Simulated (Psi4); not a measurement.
# B3LYP/aug-cc-pVDZ (density fitting with cc-pvdz-jkfit, sweep point 2) run of S2F2 (Difluorodisulfane)

What is the vertical ionisation energy of S2F2 (Difluorodisulfane) at B3LYP/aug-cc-pVDZ (density fitting with cc-pvdz-jkfit, sweep point 2)? 

Program for the calculation: Psi4 1.11.

2 further runs of the same task are left out: 2 set aside as unsound or not needed.

### Step 1. The structure to begin with

The species is S2F2 (4 atoms), meant as a singlet with charge 0. As SMILES, `FSSF`. Geometry: relaxed at PBE0-D4/def2-TZVP.

Bond lengths: F1–S2 1.631 Å, S2–S3 1.890 Å, S3–F4 1.631 Å. Angles: F1–S2–S3 108.6°, S2–S3–F4 108.6°.

### Step 2. A single-point energy at B3LYP/aug-cc-pVDZ (density fitting with cc-pvdz-jkfit, sweep point 2)

input.dat

```
memory 1.6 GB

molecule {
  0 1
  F     -1.783750    -0.199930    -0.621590
  S     -0.467670     0.764150    -0.632370
  S      1.044990    -0.276390    -0.184720
  F      1.206410    -0.287820     1.438680
  symmetry c1
}

set basis aug-cc-pVDZ
set puream true
set scf_type df
set dft_radial_points 99
set dft_spherical_points 590
set df_basis_scf cc-pvdz-jkfit

result, w = energy('b3lyp', return_wfn=True)
```

Started as:

```bash
$ psi4 -n 1 input.dat output.dat
```

output.dat:

```text
[...]
  Running in c1 symmetry.
[...]
  Nuclear repulsion =  230.128319113788450
[...]
  Multiplicity = 1
[...]
  Nalpha       = 25
  Nbeta        = 25
[...]
    Number of basis functions: 100
[...]
   @DF-RKS iter   1:  -996.02205129637434    4.65545e-02   4.59850e-03 DIIS/ADIIS
[...]
   @DF-RKS iter   8:  -996.09357151740971   -1.03506e-08   3.47834e-07 DIIS
[...]
    Orbital Energies [Eh]
    ---------------------
    Doubly Occupied:
       1A    -89.007810     2A    -89.007808     3A    -24.739522
       4A    -24.739515     5A     -8.061451     6A     -8.061362
       7A     -6.028098     8A     -6.027863     9A     -6.021691
      10A     -6.021102    11A     -6.014536    12A     -6.014535
      13A     -1.238611    14A     -1.234281    15A     -0.871780
      16A     -0.686308    17A     -0.563079    18A     -0.506426
      19A     -0.500241    20A     -0.473073    21A     -0.473071
      22A     -0.448646    23A     -0.368878    24A     -0.312617
      25A     -0.305213
[...]
  @DF-RKS Final Energy:  -996.09357151740971
   => Energetics <=
    Nuclear Repulsion Energy =            230.1283191137884501
    One-Electron Energy =               -1835.4282347587195545
    Two-Electron Energy =                 667.5168664853686096
    DFT Exchange-Correlation Energy =     -58.3105223578471552
    Empirical Dispersion Energy =           0.0000000000000000
    VV10 Nonlocal Energy =                  0.0000000000000000
    Total Energy =                       -996.0935715174097140
[...]
 Multipole Moments:
 ------------------------------------------------------------------------------------
     Multipole            Electronic (a.u.)      Nuclear  (a.u.)        Total (a.u.)
 ------------------------------------------------------------------------------------
 L = 1.  Multiply by 2.5417464519 to convert [e a0] to [Debye]
 Dipole X            :         -0.4000161            0.6946095            0.2945934
 Dipole Y            :         -0.3379958            0.5868381            0.2488423
 Dipole Z            :          0.5662200           -0.9830746           -0.4168546
 Magnitude           :                                                    0.5678693
[...]
```

It took 9.6 s on 1 thread of Intel Xeon at 2.70GHz, shared host; peak memory 0.84 GiB.

### Step 3. The doublet cation, same level

job.in

```
memory 1600 MB

molecule {
  1 2
  F     -1.783750    -0.199930    -0.621590
  S     -0.467670     0.764150    -0.632370
  S      1.044990    -0.276390    -0.184720
  F      1.206410    -0.287820     1.438680
  symmetry c1
}

set globals {
  basis                aug-cc-pVDZ
  reference            uks
  puream               true
  scf_type             df
  dft_radial_points    99
  dft_spherical_points 590
  df_basis_scf         cc-pvdz-jkfit
  maxiter              100
}

energy("b3lyp")
```

Started as:

```bash
$ psi4 -i job.in -o job.out -n 1
```

job.out:

```text
[...]
  Running in c1 symmetry.
[...]
  Nuclear repulsion =  230.128319113788450
[...]
  Multiplicity = 2
[...]
  Nalpha       = 25
  Nbeta        = 24
[...]
    Number of basis functions: 100
[...]
   @DF-UKS iter   1:  -995.62021303262782    4.48393e-01   4.31804e-03 DIIS/ADIIS
[...]
   @DF-UKS iter  10:  -995.69265426164168   -2.26697e-08   4.10916e-07 DIIS
[...]
   @S^2 Observed:                7.627874267E-01
[...]
    Orbital Energies [Eh]
    ---------------------
    Alpha Occupied:
       1A    -89.307637     2A    -89.307620     3A    -25.011639
       4A    -25.011629     5A     -8.358134     6A     -8.358043
       7A     -6.323331     8A     -6.322947     9A     -6.317574
      10A     -6.317399    11A     -6.315416    12A     -6.315150
      13A     -1.502131    14A     -1.497041    15A     -1.160329
      16A     -0.959633    17A     -0.829056    18A     -0.771863
      19A     -0.762115    20A     -0.736633    21A     -0.731520
      22A     -0.707264    23A     -0.633250    24A     -0.593558
      25A     -0.585880
    Alpha Virtual:
[...]
  @DF-UKS Final Energy:  -995.69265426164168
   => Energetics <=
    Nuclear Repulsion Energy =            230.1283191137884501
    One-Electron Energy =               -1821.6228659523310398
    Two-Electron Energy =                 653.8060877013597292
    DFT Exchange-Correlation Energy =     -58.0041951244587182
    Empirical Dispersion Energy =           0.0000000000000000
    VV10 Nonlocal Energy =                  0.0000000000000000
    Total Energy =                       -995.6926542616416782
[...]
 Multipole Moments:
 ------------------------------------------------------------------------------------
     Multipole            Electronic (a.u.)      Nuclear  (a.u.)        Total (a.u.)
 ------------------------------------------------------------------------------------
 L = 1.  Multiply by 2.5417464519 to convert [e a0] to [Debye]
 Dipole X            :         -0.2708380            0.6946095            0.4237714
 Dipole Y            :         -0.2289775            0.5868381            0.3578606
 Dipole Z            :          0.3834496           -0.9830746           -0.5996250
 Magnitude           :                                                    0.8168210
[...]
```

It took 15 s on 1 thread of Intel Xeon at 2.70GHz, shared host; peak memory 0.84 GiB.

### Step 4. Results

At B3LYP/aug-cc-pVDZ (density fitting with cc-pvdz-jkfit, sweep point 2):

| quantity | value |
| --- | --- |
| singlet S2F2: total energy | -996.09357 Eh |
| singlet S2F2: dipole moment | 1.44 D |
| singlet S2F2: HOMO energy | -8.31 eV |
| singlet S2F2: LUMO energy | -1.99 eV |
| singlet S2F2: HOMO–LUMO gap | 6.31 eV |
| doublet cation: total energy | -995.69265 Eh |
| doublet cation: HOMO energy (highest over α and β) | -15.36 eV |
| doublet cation: LUMO energy (lowest over α and β) | -13.54 eV |
| doublet cation: ⟨S²⟩ | 0.763 |
| vertical ionisation energy (to the doublet cation) | 10.910 eV |

**Reading.** The vertical ionisation energy comes to 10.91 eV (252 kcal/mol). The negative HOMO energy of the first species, 8.31 eV, lies 2.60 eV below that difference.
